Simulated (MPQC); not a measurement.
# BPBE/3-21++G (Cartesian functions) run of CHN (SMILES [C-]#[NH+])

What is the energy difference between two shapes of CHN at BPBE/3-21++G (Cartesian functions)? 

The calculation is run with MPQC 2.3.1.

## 1. The structure to begin with

CHN: 3 atoms, total charge 0, spin state singlet. SMILES: `[C-]#[NH+]`. The shape is that of a GFN2-xTB optimisation.

Bond lengths: C1–N2 1.158 Å, N2–H3 0.998 Å. Angles: C1–N2–H3 180.0°.

## 2. Energy and gradient at BPBE/3-21++G (Cartesian functions)

File run.in:

```
% CHN
molecule<Molecule>: (
   symmetry = auto
   unit = angstrom
   { atoms geometry } = {
      C  [ -0.621730 0.881050 -0.240870 ]
      N  [ 0.030280 -0.042450 0.011770 ]
      H  [ 0.591450 -0.838600 0.229100 ]
   }
)
basis<GaussianBasisSet>: (
   name = "3-21++G"
   molecule = $:molecule
   puream = no
)
mpqc: (
   checkpoint = no
   savestate = no
   restart = no
   do_energy = yes
   do_gradient = yes
   optimize = no
   mole<CLKS>: (
      molecule = $:molecule
      basis = $:basis
      total_charge = 0
      memory = 1000000000
      print_evals = yes
      print_npa = yes
      maxiter = 60
      functional<SumDenFunctional>: (
         a0 = 0
         coefs = [ 1 1 1 ]
         funcs: [ <SlaterXFunctional>: () <Becke88XFunctional>: () <PBECFunctional>: () ]
      )
      integrator<RadialAngularIntegrator>: ( grid = medium )
      guess_wavefunction<CLHF>: (
         molecule = $:molecule
         total_charge = 0
         memory = 1000000000
         value_accuracy = 1e-3
         basis<GaussianBasisSet>: (
            name = "STO-2G"
            molecule = $:molecule
         )
      )
   )
)
```

Run with:

```console
$ mpqc -o run.out run.in
```

Standard output:

```text
MPQC: Massively Parallel Quantum Chemistry
[...]
      CLSCF::init: total charge = 0
[...]
      nbasis = 11
[...]
      iter     1 energy =  -88.7422489317 delta = 5.34632e-01
[...]
  Integrated electron density error = -0.000169662087
  iter     1 energy =  -92.6677229725 delta = 2.26417e-01
  Integrated electron density error = -0.000012380485
  iter     2 energy =  -92.8469421728 delta = 7.27363e-02
[...]
  Integrated electron density error = -0.000002223554
  iter    15 energy =  -92.8537665326 delta = 6.97573e-07
  Integrated electron density error = -0.000002223556
  iter    16 energy =  -92.8537665327 delta = 4.62997e-07
  Integrated electron density error = -0.000002223556
  iter    17 energy =  -92.8537665327 delta = 4.99475e-08
[...]
  LUMO is     2  B2 =  -0.027611
  total scf energy =  -92.8537665327
[...]
  Integrated electron density error = -0.000002223856
  Total Gradient:
[...]
Value of the MolecularEnergy:  -92.8537665327
  Gradient of the MolecularEnergy:
      1    0.0437393196
      2   -0.0619341625
      3    0.0169102947
      4   -0.0371047300
      5    0.0525168141
      6   -0.0143252879
      7   -0.0066345896
      8    0.0094173484
      9   -0.0025850068
  Closed Shell Kohn-Sham (CLKS) Parameters:
    Function Parameters:
[...]
        symmetry = c2v
[...]
```

It took 2.8 s on 1 thread of Arm Neoverse N1, shared host.

## 3. The distorted shape

File mol.in:

```
% emacs should use -*- KeyVal -*- mode
molecule<Molecule>: (
  symmetry = auto
  unit = angstrom
  { atoms geometry } = {
    C  [ -0.617289 0.883582 -0.230237 ]
    N  [ 0.026431 -0.036411 0.034479 ]
    H  [ 0.592176 -0.828266 0.251328 ]
  }
)
basis<GaussianBasisSet>: (
  name = "3-21++G"
  molecule = $:molecule
  puream = no
)
mpqc: (
  checkpoint = no
  savestate = no
  restart = no
  do_energy = yes
  do_gradient = yes
  optimize = no
  mole<CLKS>: (
    molecule = $:molecule
    basis = $:basis
    total_charge = 0
    memory = 1000000000
    print_evals = yes
    print_npa = yes
    maxiter = 60
    functional<SumDenFunctional>: (
      a0 = 0
      coefs = [ 1 1 1 ]
      funcs: [ <SlaterXFunctional>: () <Becke88XFunctional>: () <PBECFunctional>: () ]
    )
    integrator<RadialAngularIntegrator>: ( grid = medium )
    guess_wavefunction<CLHF>: (
      molecule = $:molecule
      total_charge = 0
      memory = 1000000000
      value_accuracy = 1e-3
      basis<GaussianBasisSet>: (
        name = "STO-2G"
        molecule = $:molecule
      )
    )
  )
)
```

Run with:

```console
$ mpqc mol.in > mol.out
```

Standard output:

```text
MPQC: Massively Parallel Quantum Chemistry
[...]
      CLSCF::init: total charge = 0
[...]
      nbasis = 11
[...]
      iter     1 energy =  -88.7418253875 delta = 5.34410e-01
[...]
  Integrated electron density error = -0.000182403379
  iter     1 energy =  -92.6663549579 delta = 2.27023e-01
  Integrated electron density error = -0.000010700058
  iter     2 energy =  -92.8459989592 delta = 7.37237e-02
[...]
  Integrated electron density error = -0.000002877498
  iter    15 energy =  -92.8529950275 delta = 6.00144e-07
  Integrated electron density error = -0.000002877501
  iter    16 energy =  -92.8529950276 delta = 2.48295e-07
  Integrated electron density error = -0.000002877499
  iter    17 energy =  -92.8529950276 delta = 2.66822e-08
[...]
  LUMO is     2  B1 =  -0.026062
  total scf energy =  -92.8529950276
[...]
  Integrated electron density error = -0.000002877830
  Total Gradient:
[...]
Value of the MolecularEnergy:  -92.8529950276
  Gradient of the MolecularEnergy:
      1    0.0496964887
      2   -0.0710067440
      3    0.0204057390
      4   -0.0426846761
      5    0.0609661627
      6   -0.0175121662
      7   -0.0070118126
      8    0.0100405812
      9   -0.0028935727
  Closed Shell Kohn-Sham (CLKS) Parameters:
    Function Parameters:
[...]
        symmetry = c2v
[...]
```

It took 2.8 s on 1 thread of Arm Neoverse N1, shared host.

## 4. Results

Level: BPBE/3-21++G (Cartesian functions).

| quantity | value |
| --- | --- |
| first shape: total energy | -92.85377 Eh |
| first shape: HOMO energy | -7.50 eV |
| first shape: LUMO energy | -0.75 eV |
| first shape: HOMO–LUMO gap | 6.74 eV |
| first shape: largest force on an atom | 3.995 eV/Å |
| distorted shape: total energy | -92.85300 Eh |
| distorted shape: HOMO energy | -7.47 eV |
| distorted shape: LUMO energy | -0.71 eV |
| distorted shape: HOMO–LUMO gap | 6.76 eV |
| distorted shape: largest force on an atom | 4.579 eV/Å |
| energy change with the atoms displaced | 0.021 eV |

With the atoms displaced the energy rises by 0.02 eV (0.5 kcal/mol). The first shape isn't relaxed at this level, so the change isn't measured from a minimum. The largest force (first shape) is 3.99 eV/Å: the shape isn't a stationary point for this species at this level.
